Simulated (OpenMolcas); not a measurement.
# CH3NO (formamide), step by step

Wanted: the energy (UHF/def2-TZVP), then the energy (CASSCF(2,2)/def2-TZVP), then a single-point energy (CASPT2(2,2)/def2-TZVP), then a single-point energy, then the energy (SC-NEVPT2(2,2)/def2-TZVP), then the energy of CH3NO (formamide). 

The results are computed with OpenMolcas 26.06.

## 1. The molecule

CH3NO has 6 atoms, charge 0, and is taken as a singlet. As SMILES, `NC=O`. The N1–H4 distance was set to 2.214 Å, away from the relaxed value. At this shape a bond of the SMILES string is far longer than usual.

Bond lengths: N1–C2 1.351 Å, C2–O3 1.206 Å, N1–H5 1.003 Å, C2–H6 1.107 Å. Angles: N1–C2–O3 125.0°, N1–C2–H6 112.3°, O3–C2–H6 122.7°, C2–N1–H5 121.3°.

## 2. A single-point energy at UHF/def2-TZVP (RICD fitting) (run 1)

The input, step1.input:

```
* CH3NO Hartree-Fock

&GATEWAY
  BasLib=$CurrDir
  Coord
  6
  angstrom
  N        1.035668       0.177877      -0.094793
  C        0.765698       1.330547       0.555917
  O       -0.327942       1.671587       0.932757
  H       -0.614220      -1.231790      -0.531520
  H        1.968708      -0.050643      -0.384273
  H        1.671838       1.947007       0.713007
  Basis=def2-TZVP
  Group=NoSym
  RICD

&SEWARD

&SCF
  UHF
  Scramble=0.25
  PrOrbitals=1 2
```

The basis set def2-TZVP is read from a file made from the Basis Set Exchange's data (not shown).

On the command line:

```bash
export MOLCAS_MEM=1860
pymolcas step1.input > step1.log
```

What it wrote (excerpt; [...] marks lines left out):

```text
--- Start Module: gateway ---
[...]
--- Stop Module: gateway /rc=_RC_ALL_IS_WELL_ ---
--- Start Module: seward ---
[...]
      Basis functions          111
--- Stop Module: seward /rc=_RC_ALL_IS_WELL_ ---
[...]
--- Start Module: scf ---
[...]
       Convergence after  21 Iterations
[...]
::    Total SCF energy                               -168.8348590171
[...]
      Total spin, S                                     0.5774634409
[...]
      Total electronic charge=   24.000000
      Total            charge=   -0.000000
[...]
      Dipole Moment (debye):
      Origin of the operator (angstrom)=    0.4775    1.0187    0.4455
                   X=  3.8711E+00               Y= -1.3537E+00               Z= -1.4275E+00           Total=  4.3424E+00
      Quadrupole Moment (debye*angstrom):
[...]
--- Stop Module: scf /rc=_RC_ALL_IS_WELL_ ---
[...]
```

Run time: 8.1 s. Hardware: 1 thread of Arm Neoverse V1, shared host; peak memory 0.09 GiB.

## 3. The energy at CASSCF(2,2)/def2-TZVP (RICD fitting) (run 2)

The input, step2.inp:

```
>>> EXPORT MOLCAS_PRINT=2

&GATEWAY
  BasLib=$CurrDir
  Coord
  6
  angstrom
  N        1.035668       0.177877      -0.094793
  C        0.765698       1.330547       0.555917
  O       -0.327942       1.671587       0.932757
  H       -0.614220      -1.231790      -0.531520
  H        1.968708      -0.050643      -0.384273
  H        1.671838       1.947007       0.713007
  Basis=def2-TZVP
  Group=NoSym
  RICD

&SEWARD

&RASSCF
  FileOrb=$CurrDir/step1.UnaOrb
  Spin=1
  Nactel=2 0 0
  Inactive=11
  Ras2=2
  OrbListing=Nothing
```

The basis set def2-TZVP is read from a file made from the Basis Set Exchange's data (not shown).

On the command line:

```bash
export MOLCAS_MEM=1860
pymolcas step2.inp > step2.log
```

What it wrote (excerpt; [...] marks lines left out):

```text
--- Start Module: gateway ---
[...]
--- Stop Module: gateway /rc=_RC_ALL_IS_WELL_ ---
--- Start Module: seward ---
[...]
      Basis functions          111
--- Stop Module: seward /rc=_RC_ALL_IS_WELL_ ---
[...]
--- Start Module: rasscf ---
[...]
      Number of active orbitals                  2
[...]
      Spin quantum number                      0.0
[...]
      Active orbitals                            2
[...]
      Number of CSFs                             3
[...]
      Number of root(s) required                 1
[...]
      Convergence after 16 iterations
[...]
      printout of CI-coefficients larger than  0.05 for root  1
      energy=    -168.847146
      conf/sym  11     Coeff  Weight
             1  20  -0.89158 0.79491
             3  02   0.45287 0.20509
      Natural orbitals and occupation numbers for root  1
      sym 1:   1.589821   0.410179
      ************************************************************************************************************************
      *                                                    Final results                                                     *
[...]
::    RASSCF root number  1 Total energy:   -168.84714602
[...]
      Total electronic charge=   24.000000
      Total            charge=   -0.000000
[...]
      Dipole Moment (debye):
      Origin of the operator (angstrom)=    0.4775    1.0187    0.4455
                   X=  3.6299E+00               Y= -1.5871E+00               Z= -1.4911E+00           Total=  4.2330E+00
      Quadrupole Moment (debye*angstrom):
[...]
--- Stop Module: rasscf /rc=_RC_ALL_IS_WELL_ ---
[...]
```

It took 8.1 s on 1 thread of Arm Neoverse V1, shared host; peak memory 0.096 GiB.

## 4. A single-point energy at CASPT2(2,2)/def2-TZVP (RICD fitting) (run 3)

The input, step3.inp:

```
&gateway
baslib=$CurrDir
coord
6
angstrom
N        1.035668       0.177877      -0.094793
C        0.765698       1.330547       0.555917
O       -0.327942       1.671587       0.932757
H       -0.614220      -1.231790      -0.531520
H        1.968708      -0.050643      -0.384273
H        1.671838       1.947007       0.713007
basis=def2-TZVP
group=NoSym
ricd
&seward
&rasscf
fileorb=$CurrDir/step2.RasOrb
spin=1
nactel=2 0 0
inactive=11
ras2=2
orblisting=Nothing
&caspt2
ipea=0.25
imaginary=0.1
frozen=3
```

The basis set def2-TZVP is read from a file made from the Basis Set Exchange's data (not shown).

On the command line:

```bash
export MOLCAS_MEM=1860
pymolcas step3.inp > step3.log
```

What it wrote (excerpt; [...] marks lines left out):

```text
--- Start Module: gateway ---
[...]
--- Stop Module: gateway /rc=_RC_ALL_IS_WELL_ ---
[...]
      Basis functions          111
[...]
--- Start Module: rasscf ---
[...]
      Number of active orbitals                  2
[...]
      Spin quantum number                      0.0
[...]
      Active orbitals                            2
[...]
      Number of CSFs                             3
[...]
      Number of root(s) required                 1
[...]
      Convergence after  4 iterations
[...]
      printout of CI-coefficients larger than  0.05 for root  1
      energy=    -168.847146
      conf/sym  11     Coeff  Weight
             1  20  -0.89158 0.79491
             3  02   0.45287 0.20509
      Natural orbitals and occupation numbers for root  1
      sym 1:   1.589822   0.410178
      ************************************************************************************************************************
      *                                                    Final results                                                     *
[...]
::    RASSCF root number  1 Total energy:   -168.84714602
[...]
      Total electronic charge=   24.000000
      Total            charge=   -0.000000
[...]
      Dipole Moment (debye):
      Origin of the operator (angstrom)=    0.4775    1.0187    0.4455
                   X=  3.6299E+00               Y= -1.5871E+00               Z= -1.4911E+00           Total=  4.2330E+00
      Quadrupole Moment (debye*angstrom):
[...]
--- Stop Module: rasscf /rc=_RC_ALL_IS_WELL_ ---
[...]
--- Start Module: caspt2 ---
[...]
 ###    WARNING: User changed nr of frozen orbitals.                         ###
 ###############################################################################
[...]
      E2 (Variational):          -0.5654302010
      Total energy:            -169.4125762165
[...]
      Reference weight:           0.86122
[...]
::    CASPT2 Root  1     Total energy:   -169.41257622
[...]
--- Stop Module: caspt2 /rc=_RC_ALL_IS_WELL_ ---
[...]
```

Run time: 6.3 s. Hardware: 1 thread of Arm Neoverse V1, shared host; peak memory 0.11 GiB.

## 5. The energy at CASPT2[IPEA 0](2,2)/def2-TZVP (RICD fitting) (run 4)

The input, step4.inp:

```
>>> EXPORT MOLCAS_PRINT=2
&gateway
baslib
$CurrDir
coord
6
angstrom
N        1.035668       0.177877      -0.094793
C        0.765698       1.330547       0.555917
O       -0.327942       1.671587       0.932757
H       -0.614220      -1.231790      -0.531520
H        1.968708      -0.050643      -0.384273
H        1.671838       1.947007       0.713007
basis
def2-TZVP
group
NoSym
ricd
&seward
&rasscf
fileorb
$CurrDir/step2.RasOrb
spin
1
nactel
2 0 0
inactive
11
ras2
2
orblisting
Nothing
&caspt2
ipea
0
imaginary
0.1
frozen
3
```

The basis set def2-TZVP is read from a file made from the Basis Set Exchange's data (not shown).

On the command line:

```bash
export MOLCAS_MEM=1860
pymolcas step4.inp > step4.log
```

What it wrote (excerpt; [...] marks lines left out):

```text
--- Start Module: gateway ---
[...]
--- Stop Module: gateway /rc=_RC_ALL_IS_WELL_ ---
[...]
      Basis functions          111
[...]
--- Start Module: rasscf ---
[...]
      Number of active orbitals                  2
[...]
      Spin quantum number                      0.0
[...]
      Active orbitals                            2
[...]
      Number of CSFs                             3
[...]
      Number of root(s) required                 1
[...]
      Convergence after  4 iterations
[...]
      printout of CI-coefficients larger than  0.05 for root  1
      energy=    -168.847146
      conf/sym  11     Coeff  Weight
             1  20  -0.89158 0.79491
             3  02   0.45287 0.20509
      Natural orbitals and occupation numbers for root  1
      sym 1:   1.589822   0.410178
      ************************************************************************************************************************
      *                                                    Final results                                                     *
[...]
::    RASSCF root number  1 Total energy:   -168.84714602
[...]
      Total electronic charge=   24.000000
      Total            charge=   -0.000000
[...]
      Dipole Moment (debye):
      Origin of the operator (angstrom)=    0.4775    1.0187    0.4455
                   X=  3.6299E+00               Y= -1.5871E+00               Z= -1.4911E+00           Total=  4.2330E+00
      Quadrupole Moment (debye*angstrom):
[...]
--- Stop Module: rasscf /rc=_RC_ALL_IS_WELL_ ---
[...]
--- Start Module: caspt2 ---
[...]
 ###    WARNING: User changed nr of frozen orbitals.                         ###
 ###############################################################################
[...]
      E2 (Variational):          -0.5682885591
      Total energy:            -169.4154345746
[...]
      Reference weight:           0.85895
[...]
::    CASPT2 Root  1     Total energy:   -169.41543457
[...]
--- Stop Module: caspt2 /rc=_RC_ALL_IS_WELL_ ---
[...]
```

Run time: 6.3 s. Hardware: 1 thread of Arm Neoverse V1, shared host; peak memory 0.11 GiB.

## 6. A single-point energy at SC-NEVPT2(2,2)/def2-TZVP (RICD fitting) (run 5)

The input, step5.inp:

```
&GATEWAY
  BasLib = $CurrDir
  Coord
  6
  angstrom
  N        1.035668       0.177877      -0.094793
  C        0.765698       1.330547       0.555917
  O       -0.327942       1.671587       0.932757
  H       -0.614220      -1.231790      -0.531520
  H        1.968708      -0.050643      -0.384273
  H        1.671838       1.947007       0.713007
  Basis = def2-TZVP
  Group = NoSym
  RICD

&SEWARD

&RASSCF
  FileOrb = $CurrDir/step2.RasOrb
  Spin = 1
  Nactel = 2 0 0
  Inactive = 11
  Ras2 = 2
  OrbListing = Nothing

&CASPT2
  SC-NEVPT2
  Frozen = 3
```

The basis set def2-TZVP is read from a file made from the Basis Set Exchange's data (not shown).

On the command line:

```bash
export MOLCAS_MEM=1860
pymolcas step5.inp > step5.log
```

What it wrote (excerpt; [...] marks lines left out):

```text
--- Start Module: gateway ---
[...]
--- Stop Module: gateway /rc=_RC_ALL_IS_WELL_ ---
[...]
      Basis functions          111
[...]
--- Start Module: rasscf ---
[...]
      Number of active orbitals                  2
[...]
      Spin quantum number                      0.0
[...]
      Active orbitals                            2
[...]
      Number of CSFs                             3
[...]
      Number of root(s) required                 1
[...]
      Convergence after  4 iterations
[...]
      printout of CI-coefficients larger than  0.05 for root  1
      energy=    -168.847146
      conf/sym  11     Coeff  Weight
             1  20  -0.89158 0.79491
             3  02   0.45287 0.20509
      Natural orbitals and occupation numbers for root  1
      sym 1:   1.589822   0.410178
      ************************************************************************************************************************
      *                                                    Final results                                                     *
[...]
::    RASSCF root number  1 Total energy:   -168.84714602
[...]
      Total electronic charge=   24.000000
      Total            charge=   -0.000000
[...]
      Dipole Moment (debye):
      Origin of the operator (angstrom)=    0.4775    1.0187    0.4455
                   X=  3.6299E+00               Y= -1.5871E+00               Z= -1.4911E+00           Total=  4.2330E+00
      Quadrupole Moment (debye*angstrom):
[...]
--- Stop Module: rasscf /rc=_RC_ALL_IS_WELL_ ---
[...]
--- Start Module: caspt2 ---
[...]
 ###    WARNING: User changed nr of frozen orbitals.                         ###
 ###############################################################################
[...]
      E2 (Variational):          -0.5615088041
[...]
      E2 (Variational):          -0.5613412880
      Total energy:            -169.4084873036
[...]
      Reference weight:           0.86343
[...]
::    SC-NEVPT2 Root  1     Total energy:   -169.40848730
[...]
--- Stop Module: caspt2 /rc=_RC_ALL_IS_WELL_ ---
[...]
```

Wall time 6 s (1 thread of Arm Neoverse V1, shared host); peak memory 0.11 GiB.

## 7. The energy at PC-NEVPT2(2,2)/def2-TZVP (RICD fitting) (run 6)

The input, step6.input:

```
&GATEWAY
 BasLib = $CurrDir
 Coord
 6
 angstrom
 N        1.035668       0.177877      -0.094793
 C        0.765698       1.330547       0.555917
 O       -0.327942       1.671587       0.932757
 H       -0.614220      -1.231790      -0.531520
 H        1.968708      -0.050643      -0.384273
 H        1.671838       1.947007       0.713007
 Basis = def2-TZVP
 Group = NoSym
 RICD

&SEWARD

&RASSCF
 FileOrb = $CurrDir/step2.RasOrb
 Spin = 1
 Nactel = 2 0 0
 Inactive = 11
 Ras2 = 2
 OrbListing = Nothing

&CASPT2
 PC-NEVPT2
 Frozen = 3
```

The basis set def2-TZVP is read from a file made from the Basis Set Exchange's data (not shown).

On the command line:

```bash
export MOLCAS_MEM=1860
pymolcas step6.input > step6.log
```

What it wrote (excerpt; [...] marks lines left out):

```text
--- Start Module: gateway ---
[...]
--- Stop Module: gateway /rc=_RC_ALL_IS_WELL_ ---
[...]
      Basis functions          111
[...]
--- Start Module: rasscf ---
[...]
      Number of active orbitals                  2
[...]
      Spin quantum number                      0.0
[...]
      Active orbitals                            2
[...]
      Number of CSFs                             3
[...]
      Number of root(s) required                 1
[...]
      Convergence after  4 iterations
[...]
      printout of CI-coefficients larger than  0.05 for root  1
      energy=    -168.847146
      conf/sym  11     Coeff  Weight
             1  20  -0.89158 0.79491
             3  02   0.45287 0.20509
      Natural orbitals and occupation numbers for root  1
      sym 1:   1.589822   0.410178
      ************************************************************************************************************************
      *                                                    Final results                                                     *
[...]
::    RASSCF root number  1 Total energy:   -168.84714602
[...]
      Total electronic charge=   24.000000
      Total            charge=   -0.000000
[...]
      Dipole Moment (debye):
      Origin of the operator (angstrom)=    0.4775    1.0187    0.4455
                   X=  3.6299E+00               Y= -1.5871E+00               Z= -1.4911E+00           Total=  4.2330E+00
      Quadrupole Moment (debye*angstrom):
[...]
--- Stop Module: rasscf /rc=_RC_ALL_IS_WELL_ ---
[...]
--- Start Module: caspt2 ---
[...]
 ###    WARNING: User changed nr of frozen orbitals.                         ###
 ###############################################################################
[...]
      E2 (Variational):          -0.5615088041
[...]
      E2 (Variational):          -0.5613412880
      Total energy:            -169.4084873036
[...]
      Reference weight:           0.86343
[...]
::    PC-NEVPT2 Root  1     Total energy:   -169.40865482
[...]
--- Stop Module: caspt2 /rc=_RC_ALL_IS_WELL_ ---
[...]
```

Wall time 6 s (1 thread of Arm Neoverse V1, shared host); peak memory 0.11 GiB.

## 8. Results

| quantity | value |
| --- | --- |
| run 1, UHF/def2-TZVP: total energy | -168.83486 Eh |
| run 1, UHF/def2-TZVP: dipole moment | 4.34 D |
| run 1, UHF/def2-TZVP: HOMO energy | -11.26 eV |
| run 1, UHF/def2-TZVP: LUMO energy | 0.78 eV |
| run 1, UHF/def2-TZVP: HOMO–LUMO gap | 12.05 eV |
| run 1, UHF/def2-TZVP: ⟨S²⟩ | 0.911 |
| run 2, CASSCF(2,2)/def2-TZVP: total energy | -168.84715 Eh |
| run 2, CASSCF(2,2)/def2-TZVP: dipole moment (CASSCF density) | 4.23 D |
| run 3, CASPT2(2,2)/def2-TZVP: total energy | -169.41258 Eh |
| run 3, CASPT2(2,2)/def2-TZVP: dipole moment (CASSCF density) | 4.23 D |
| run 4, CASPT2[IPEA 0](2,2)/def2-TZVP: total energy | -169.41543 Eh |
| run 4, CASPT2[IPEA 0](2,2)/def2-TZVP: dipole moment (CASSCF density) | 4.23 D |
| run 5, SC-NEVPT2(2,2)/def2-TZVP: total energy | -169.40849 Eh |
| run 5, SC-NEVPT2(2,2)/def2-TZVP: dipole moment (CASSCF density) | 4.23 D |
| run 6, PC-NEVPT2(2,2)/def2-TZVP: total energy | -169.40865 Eh |
| run 6, PC-NEVPT2(2,2)/def2-TZVP: dipole moment (CASSCF density) | 4.23 D |

In words: ⟨S²⟩ (run 1, UHF/def2-TZVP) is 0.91 where a pure singlet has 0.00: the reference is spin-contaminated. Mulliken charges (run 1, UHF/def2-TZVP) run from -0.47 on O3 to +0.39 on C2; they depend strongly on the basis. Mulliken charges (run 6, PC-NEVPT2(2,2)/def2-TZVP) of the CASSCF density run from -0.47 on O3 to +0.40 on C2.
